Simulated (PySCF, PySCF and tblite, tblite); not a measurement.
# C3H7NS2: a path driven as rotation about a bond, and NMR exchange, part 2 of 2

PySCF and tblite. Atoms count from 0. The steps go on from the part before.

## 8. Shieldings, start: PBE0/pcSseg-1

Job settings and geometry (Å):

```
{"job": {"kind": "nmr", "xc": "PBE0", "basis": "pcSseg-1", "pop": false}, "charge": 0, "multiplicity": 1}
N     -0.864332     0.013840     1.535306
C     -0.876729     1.017825     0.649750
S     -1.517760     2.503122     0.980749
C     -0.283022     0.702287    -0.707392
C      1.134743     0.135253    -0.707209
S      1.324030    -1.597518    -0.161966
H     -1.226842     0.192277     2.463945
H     -0.384766    -0.860882     1.326951
H     -0.962430     0.010453    -1.237409
H     -0.284223     1.642579    -1.274352
H      1.572579     0.225880    -1.711671
H      1.781422     0.711927    -0.027513
H      0.582942    -2.152200    -1.146919
```

The program printed:

```text
coarse grid: 11912 points
cycle   1  E = -969.0428815216  dE =  6.768e-01  |g| = 3.960e-01  |ddm| = 3.321e+00
cycle   2  E = -968.9636636501  dE =  7.922e-02  |g| = 6.767e-01  |ddm| = 1.495e+00
cycle   3  E = -969.0917803256  dE = -1.281e-01  |g| = 1.473e-01  |ddm| = 9.837e-01
cycle   4  E = -969.0968328505  dE = -5.053e-03  |g| = 3.624e-02  |ddm| = 1.685e-01
cycle   5  E = -969.0971022086  dE = -2.694e-04  |g| = 1.368e-02  |ddm| = 4.454e-02
cycle   6  E = -969.0971456027  dE = -4.339e-05  |g| = 3.280e-03  |ddm| = 1.478e-02
cycle   7  E = -969.0971477257  dE = -2.123e-06  |g| = 8.363e-04  |ddm| = 3.407e-03
final grid: 105712 points
cycle   8  E = -969.1343297665  dE = -1.784e-05  |g| = 1.094e-02  |ddm| = 2.778e-02
cycle   9  E = -969.1342602848  dE =  6.948e-05  |g| = 1.930e-02  |ddm| = 3.045e-02
cycle  10  E = -969.1343585666  dE = -9.828e-05  |g| = 2.117e-03  |ddm| = 2.284e-02
cycle  11  E = -969.1343597967  dE = -1.230e-06  |g| = 2.906e-04  |ddm| = 2.678e-03
cycle  12  E = -969.1343598168  dE = -2.007e-08  |g| = 9.001e-05  |ddm| = 3.973e-04
cycle  13  E = -969.1343598187  dE = -1.940e-09  |g| = 3.207e-05  |ddm| = 1.103e-04
cycle  14  E = -969.1343598190  dE = -2.560e-10  |g| = 5.943e-06  |ddm| = 4.099e-05
converged SCF energy = -969.1343598190

GIAO shielding tensors (ppm)
atom      isotropic    diamagn.    paramagn.     s11        s22        s33       span
  0 N      109.435     321.627    -212.192     -8.467    152.717    184.055    192.522
  1 C      -27.741     253.350    -281.091   -182.622    -24.246    123.644    306.265
  2 S      132.797    1055.580    -922.783   -208.055    133.604    472.843    680.898
  3 C      135.395     247.438    -112.042    118.168    132.795    155.223     37.055
  4 C      155.765     248.628     -92.864    137.283    160.550    169.462     32.179
  5 S      581.225    1055.867    -474.642    430.051    518.638    794.987    364.936
  6 H       24.786      30.422      -5.636     21.061     22.457     30.839      9.778
  7 H       22.758      31.091      -8.333     13.768     24.470     30.036     16.269
  8 H       29.005      30.284      -1.279     25.909     29.018     32.088      6.180
  9 H       28.276      30.171      -1.895     22.830     28.495     33.503     10.673
 10 H       28.409      29.251      -0.841     21.012     28.456     35.760     14.749
 11 H       29.109      29.507      -0.398     24.180     28.393     34.753     10.573
 12 H       29.606      29.931      -0.325     22.993     27.347     38.479     15.487
```

Run time: 22 s. Hardware: 1 thread of Arm Neoverse N1, shared host; peak memory 0.75 GiB.

Key values: HOMO -6.04 eV, LUMO -0.86 eV; dipole 3.86 D.

## 9. Shieldings, saddle of leg 1: PBE0/pcSseg-1

Job settings and geometry (Å):

```
{"job": {"kind": "nmr", "xc": "PBE0", "basis": "pcSseg-1", "pop": false}, "charge": 0, "multiplicity": 1}
N     -1.244429    -0.533297     1.281940
C     -0.633111     0.626878     0.714973
S     -0.239977     1.967091     1.551033
C     -0.314957     0.491364    -0.749974
C      1.142215     0.084932    -0.970219
S      1.689542    -1.380222    -0.040306
H     -2.126253    -0.245972     1.712822
H     -0.664437    -0.824279     2.071929
H     -0.985716    -0.265383    -1.185723
H     -0.476251     1.453976    -1.258766
H      1.337141    -0.054449    -2.044214
H      1.799141     0.892766    -0.612112
H      0.717092    -2.213405    -0.471385
```

The program printed:

```text
coarse grid: 11912 points
cycle   1  E = -969.0066176288  dE =  6.313e-01  |g| = 4.359e-01  |ddm| = 3.307e+00
cycle   2  E = -968.9323618774  dE =  7.426e-02  |g| = 7.155e-01  |ddm| = 1.115e+00
cycle   3  E = -969.0539678365  dE = -1.216e-01  |g| = 1.618e-01  |ddm| = 7.627e-01
cycle   4  E = -969.0601895547  dE = -6.222e-03  |g| = 4.896e-02  |ddm| = 2.037e-01
cycle   5  E = -969.0607760280  dE = -5.865e-04  |g| = 1.127e-02  |ddm| = 5.733e-02
cycle   6  E = -969.0608048029  dE = -2.877e-05  |g| = 2.850e-03  |ddm| = 1.436e-02
cycle   7  E = -969.0608064789  dE = -1.676e-06  |g| = 6.357e-04  |ddm| = 3.223e-03
final grid: 105712 points
cycle   8  E = -969.0984428036  dE = -1.366e-05  |g| = 1.086e-02  |ddm| = 2.622e-02
cycle   9  E = -969.0983552667  dE =  8.754e-05  |g| = 2.089e-02  |ddm| = 3.003e-02
cycle  10  E = -969.0984710154  dE = -1.157e-04  |g| = 2.462e-03  |ddm| = 2.251e-02
cycle  11  E = -969.0984725313  dE = -1.516e-06  |g| = 2.926e-04  |ddm| = 2.432e-03
cycle  12  E = -969.0984725515  dE = -2.021e-08  |g| = 8.308e-05  |ddm| = 3.861e-04
cycle  13  E = -969.0984725530  dE = -1.522e-09  |g| = 3.092e-05  |ddm| = 9.353e-05
cycle  14  E = -969.0984725533  dE = -2.408e-10  |g| = 6.752e-06  |ddm| = 3.754e-05
converged SCF energy = -969.0984725533

GIAO shielding tensors (ppm)
atom      isotropic    diamagn.    paramagn.     s11        s22        s33       span
  0 N      144.291     315.285    -170.993     80.229    149.353    203.292    123.062
  1 C      -92.308     254.381    -346.689   -304.552    -82.687    110.315    414.866
  2 S     -426.932    1056.842   -1483.774  -1360.748   -506.970    586.921   1947.669
  3 C      123.198     247.458    -124.260    100.798    113.785    155.010     54.213
  4 C      149.308     247.626     -98.318    137.401    146.067    164.455     27.054
  5 S      588.939    1055.351    -466.412    460.532    517.987    788.298    327.767
  6 H       28.501      29.343      -0.843     24.650     25.378     35.475     10.825
  7 H       28.361      30.224      -1.863     24.734     27.448     32.900      8.166
  8 H       28.295      30.269      -1.974     26.161     27.833     30.891      4.729
  9 H       27.966      29.994      -2.028     24.725     27.036     32.136      7.411
 10 H       28.217      28.709      -0.492     21.897     27.619     35.136     13.239
 11 H       28.827      29.453      -0.626     24.173     27.104     35.204     11.031
 12 H       29.551      29.491       0.060     23.368     27.423     37.862     14.494
```

It took 22 s on 1 thread of Arm Neoverse N1, shared host; peak memory 0.75 GiB.

This run: HOMO -6.57 eV, LUMO -2.28 eV; dipole 2.03 D.

## 10. Single-point energy: PBE0/pcSseg-1

Job settings and geometry (Å):

```
{"job": {"kind": "sp", "xc": "PBE0", "basis": "pcSseg-1", "pop": false}, "charge": 0, "multiplicity": 1}
N     -1.173562    -0.410788     1.444481
C     -0.718252     0.711143     0.705504
S     -0.548941     2.173986     1.390988
C     -0.318137     0.482681    -0.736215
C      1.133836     0.021425    -0.883053
S      1.548396    -1.588720    -0.138827
H     -0.458206    -1.142752     1.338765
H     -1.999169    -0.794610     0.977243
H     -0.987955    -0.263010    -1.199861
H     -0.419430     1.427158    -1.290763
H      1.420380     0.004569    -1.944536
H      1.796138     0.741496    -0.378469
H      0.847862    -2.348661    -1.009417
```

The program printed:

```text
coarse grid: 11912 points
cycle   1  E = -968.9964791200  dE =  6.457e-01  |g| = 4.599e-01  |ddm| = 3.310e+00
cycle   2  E = -968.9106444907  dE =  8.583e-02  |g| = 7.585e-01  |ddm| = 1.229e+00
cycle   3  E = -969.0498849128  dE = -1.392e-01  |g| = 1.639e-01  |ddm| = 8.313e-01
cycle   4  E = -969.0563867875  dE = -6.502e-03  |g| = 4.838e-02  |ddm| = 2.097e-01
cycle   5  E = -969.0569559509  dE = -5.692e-04  |g| = 1.155e-02  |ddm| = 5.811e-02
cycle   6  E = -969.0569849928  dE = -2.904e-05  |g| = 3.018e-03  |ddm| = 1.407e-02
cycle   7  E = -969.0569868978  dE = -1.905e-06  |g| = 6.391e-04  |ddm| = 3.348e-03
final grid: 105712 points
cycle   8  E = -969.0951618885  dE = -1.705e-05  |g| = 1.083e-02  |ddm| = 2.769e-02
cycle   9  E = -969.0950794180  dE =  8.247e-05  |g| = 2.038e-02  |ddm| = 2.983e-02
cycle  10  E = -969.0951900444  dE = -1.106e-04  |g| = 2.523e-03  |ddm| = 2.223e-02
cycle  11  E = -969.0951916413  dE = -1.597e-06  |g| = 2.714e-04  |ddm| = 2.475e-03
cycle  12  E = -969.0951916585  dE = -1.718e-08  |g| = 9.048e-05  |ddm| = 3.885e-04
cycle  13  E = -969.0951916604  dE = -1.877e-09  |g| = 3.144e-05  |ddm| = 9.916e-05
cycle  14  E = -969.0951916606  dE = -2.417e-10  |g| = 6.274e-06  |ddm| = 3.745e-05
converged SCF energy = -969.0951916606
```

Run time: 12 s. Hardware: 1 thread of Arm Neoverse N1, shared host; peak memory 0.59 GiB.

In short: HOMO -6.45 eV, LUMO -2.11 eV; dipole 4.47 D.

## 11. Kinetics and line shapes

Job settings and geometry (Å):

```
{"job": {"smiles": "NC(=S)CCS", "charge": 0, "mult": 1, "motion": "rotation", "what": "amide", "atoms": [1, 0], "drives": [{"terms": [["t", [2, 1, 0, 6], 0.25], ["t", [2, 1, 0, 7], 0.25], ["t", [3, 1, 0, 6], 0.25], ["t", [3, 1, 0, 7], 0.25]], "by": 180, "n": 12}], "flip": [1, 0], "study": "path", "level": {"kind": "nmr", "xc": "PBE0", "basis": "pcSseg-1"}, "fields": [250, 300, 700], "first": 4, "seed": 228, "refine": {"xc": "PBE0", "basis": "def2-SVP"}, "kind": "path"}, "charge": 0, "multiplicity": 1}
N     -0.971227    -0.027376     1.491918
C     -0.826911     1.001110     0.646122
S     -1.210637     2.535172     1.075762
C     -0.316236     0.678293    -0.731424
C      1.132996     0.194580    -0.720772
S      1.333771    -1.513470    -0.095237
H     -1.235728     0.173176     2.443152
H     -0.565585    -0.929223     1.280030
H     -0.957234    -0.079977    -1.191276
H     -0.370926     1.586720    -1.333446
H      1.555510     0.222546    -1.724300
H      1.741975     0.812644    -0.061678
H      0.685844    -2.109352    -1.096580
```

The program printed:

```text
stationary points (kcal/mol above the start)
  n  kind          group   xTB      DFT    lowest mode
  0  minimum      C1       0.00     0.00      30.8
  1  saddle       C1      17.30    22.23    -522.4
  2  saddle       C1      19.25    24.37    -485.0
  3  minimum      C1      -0.00     0.00      30.8

GFN2-xTB energies: T/K, barrier G, reaction G (kcal/mol), k forward, k back (1/s)
 150.00    16.53     0.00   5.13e-12   5.19e-12
 200.00    16.53     0.00   7.32e-06    7.4e-06
 250.00    16.54     0.01     0.0367     0.0371
 298.15    16.58     0.01       9.07       9.16
 350.00    16.64     0.01        631        637
 400.00    16.71     0.01   1.33e+04   1.35e+04
 500.00    16.90     0.01   9.64e+05   9.73e+05

PBE0-D3(BJ)/def2-SVP energies: T/K, barrier G, reaction G (kcal/mol), k forward, k back (1/s)
 150.00    22.59     0.00   7.69e-21   7.79e-21
 200.00    22.59     0.00   1.79e-12   1.81e-12
 250.00    22.60     0.01   1.92e-07   1.94e-07
 298.15    22.64     0.01   0.000344   0.000348
 350.00    22.69     0.01       0.11      0.111
 400.00    22.77     0.01       6.98       7.05
 500.00    22.96     0.01   2.34e+03   2.36e+03

PBE0/pcSseg-1 + D3(BJ) energies: T/K, barrier G, reaction G (kcal/mol), k forward, k back (1/s)
 150.00    21.47     0.00   3.29e-19   3.33e-19
 200.00    21.46     0.00   2.94e-11   2.98e-11
 250.00    21.48     0.01   1.76e-06   1.78e-06
 298.15    21.51     0.01    0.00216    0.00219
 350.00    21.57     0.01      0.515      0.521
 400.00    21.65     0.01       26.4       26.7
 500.00    21.84     0.01   6.58e+03   6.64e+03
```

Barriers by level (kcal/mol; entropies in cal/(mol K)). Zero-point and thermal terms come from xTB in every row. ΔG‡ leaves symmetry out; the rate counts equivalent paths (a factor of 2) and all 2 saddles; effective ΔG‡, where given, is the barrier that would give that rate by Eyring's equation alone:

```
                 level    ΔE‡  with zero-point    ΔH‡   ΔS‡  ΔG‡ (298 K)  ΔE of reaction  k at 298 K (1/s)  effective ΔG‡
              GFN2-xTB  17.30            16.60  16.45  -0.4        16.58            0.00               9.1          16.15
  PBE0-D3(BJ)/def2-SVP  23.36            22.66  22.50  -0.4        22.64            0.00           0.00034          22.18
PBE0/pcSseg-1 + D3(BJ)  22.23            21.53  21.38  -0.4        21.51            0.00            0.0022          21.09
```

Sites that the driver pairs across this motion, and where their lines would merge (no couplings; faster rotations or exchange between molecules can average them sooner):

```
nucleus  sites: shielding (ppm)  proton frequency (MHz)  spread (Hz)  coalescence (K)  lines at 298 K
     ¹H    H6: 24.79; H7: 22.76                     250          507              463               2
     ¹H    H6: 24.79; H7: 22.76                     300          608              467               2
     ¹H    H6: 24.79; H7: 22.76                     700         1420              484               2
```

## 12. Results

This closing draws on all 2 parts.

```
                        quantity                               value
barrier (PBE0/pcSseg-1 + D3(BJ))  ΔE‡ 22.2, ΔG‡(298 K) 21.5 kcal/mol
              barrier (GFN2-xTB)                   ΔE‡ 17.3 kcal/mol
                   rate at 298 K                          0.0022 s⁻¹
                 end of the path   the start, renumbered or mirrored
            coalescence of ¹H H6                    484 K at 700 MHz
```

In words: The barrier is 22.2 kcal/mol at the DFT level (xTB: 17.3); with thermal terms and the count of paths the DFT value gives a rate of 0.0022 s⁻¹ at 298 K. An error of 1.4 kcal/mol changes that rate tenfold. The ¹H lines of H6 and its partners, 1420 Hz apart at 700 MHz, merge at 484 K, so by this path alone the exchange at 298 K is slow for them; other paths were not followed.
